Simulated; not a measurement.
**C4H7N2 (charge +1): comparison of dispersion corrections**

The task is a comparison of dispersion corrections, for C4H7N2 (charge +1). SMILES: C[n+]1cc[nH]c1.

Program: an electronic-structure code, driven from Python. The levels of theory stand in the script. These are calculated values, not measurements.

## 1. The structure

Bond lengths: C1–N2 1.458 Å, N2–C3 1.389 Å, C3–C4 1.366 Å, C4–N5 1.375 Å, N2–C6 1.342 Å, N5–C6 1.336 Å, C1–H7 1.093 Å, C1–H8 1.093 Å, C1–H9 1.093 Å, C3–H10 1.077 Å, C4–H11 1.076 Å, N5–H12 1.018 Å, C6–H13 1.084 Å. Angles (14 of 21 angles, heavy atoms first): C1–N2–C3 125.6°, C1–N2–C6 125.0°, C3–N2–C6 109.4°, N2–C3–C4 106.8°, C3–C4–N5 106.3°, C4–N5–C6 110.6°, N2–C6–N5 106.9°, N2–C1–H7 109.9°, N2–C1–H8 109.0°, N2–C1–H9 109.0°, N2–C3–H10 119.2°, C4–C3–H10 134.0°, C3–C4–H11 134.6°, N5–C4–H11 119.1°.

No structure file is read: the coordinates are typed or built in the script.

## 2. Script

disp_c4h7n2.py

```python
"""Dispersion corrections for C4H7N2(+)."""

import dft as az

geometry_ang = [
    ("C", [1.8782, 0.0082, 0.0923]),
    ("N", [0.4218, -0.0064, 0.0202]),
    ("C", [-0.3717, -1.1411, -0.0899]),
    ("C", [-1.6685, -0.713, -0.1264]),
    ("N", [-1.624, 0.6586, -0.0379]),
    ("C", [-0.3603, 1.0835, 0.0505]),
    ("H", [2.2361, 1.0378, 0.1748]),
    ("H", [2.2849, -0.4465, -0.8149]),
    ("H", [2.1977, -0.5592, 0.9705]),
    ("H", [0.0979, -2.1094, -0.1279]),
    ("H", [-2.6239, -1.2014, -0.2038]),
    ("H", [-2.4338, 1.2747, -0.0388]),
    ("H", [-0.0344, 2.1142, 0.1313]),
]
system = az.Crystal.molecule()
for symbol, xyz in geometry_ang:
    system = system.atom(symbol, xyz)

setup = system.calculation().basis(gaussian="def2-SVP").charge(1)
for name in ["r2scan", "pbe0"]:
    for correction in ("d3bj", "d4"):
        r = setup.functional(name, dispersion=correction).run().report
        print(f"{name:8s} {correction:5s} total {r['free_energy_ev']:.5f} eV, of which dispersion {1000 * r['dispersion']['energy']['ev']:.2f} meV")
```

## 3. Running it

The run is started by

```console
$ python disp_c4h7n2.py
```

Output:

```text
DeckWarning: the engine holds no damping parameters fitted to this dispersion correction and functional, so the run takes those fitted to r2scan beside the three-body term, which d3bj leaves out (hamiltonian.dispersion, under Limitations)
r2scan   d3bj  total -7226.38923 eV, of which dispersion -79.22 meV
r2scan   d4    total -7226.37263 eV, of which dispersion -62.62 meV
pbe0     d3bj  total -7222.50086 eV, of which dispersion -239.98 meV
pbe0     d4    total -7222.46825 eV, of which dispersion -207.38 meV
```

(Warnings from the package without file and line.)

It took 22 s on 1 thread of Arm Neoverse V1, shared host; peak memory 0.3 GiB.

Lines on the test bed's own set-up are left out of the output.

## 4. What each run gave

The 4 runs, in the order started:

| run | functional | dispersion | energy (eV) | SCF cycles | CPU time (s) |
| --- | --- | --- | --- | --- | --- |
| 1 | r2scan | d3bj | -7226.3892 | 19 | 6.9 |
| 2 | r2scan | d4 | -7226.3726 | 19 | 6.9 |
| 3 | pbe0 | d3bj | -7222.5009 | 19 | 4 |
| 4 | pbe0 | d4 | -7222.4683 | 19 | 4 |

Totals under unlike functionals or potentials can't be compared directly.

## 5. Summary of results

| quantity | value |
| --- | --- |
| dispersion energy | -239.98 to -62.62 meV |
| runs compared | 4 |

The dispersion term depends on the functional it is damped for, so it isn't a property of the molecule alone. All 4 runs converged. Reading the output:
- The geometry is a force-field or estimated start, not a minimum of this method, and the basis set is short of its limit. D4 holds the three-body term, and d3bj doesn't.
- A dispersion term here runs with damping parameters fitted for another variant or functional.
